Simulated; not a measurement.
System: fcc Rh. Method: PBEsol (plane waves, PAW).

Settings: plane-wave cutoff 520 eV, 30×30×30 k mesh, Fermi–Dirac smearing 0.06 eV (set by the program), no spin polarisation, scalar-relativistic PAW data made under PBE.

Computed at the level's own relaxed cell.

Hill averages of the elastic tensor: K = 295.3 GPa, G = 174.7 GPa. Volume 13.501 Å³/atom, mean atomic mass 102.906 u.

**Question.** Work out the density, the sound velocities of a polycrystal and the elastic Debye temperature, and Pugh's ratio at this level.

**Answer.** ρ = 1.66054 × 102.906/13.501 = 12.657 g/cm³. v_l = √[(K + 4G/3)/ρ] = 6.460 km/s and v_t = √(G/ρ) = 3.715 km/s. The mean follows from 3/v_m³ = 1/v_l³ + 2/v_t³: v_m = 4.126 km/s. Θ_D = (ħ/k_B) v_m (6π²/V)^(1/3) = 76.38 K Å s/km × 4.126 × 1.6369 Å⁻¹ = 516 K, counting all atoms of the cell. K/G = 1.69, to be set beside Pugh's rough bound of 1.75 between brittle and ductile metals.
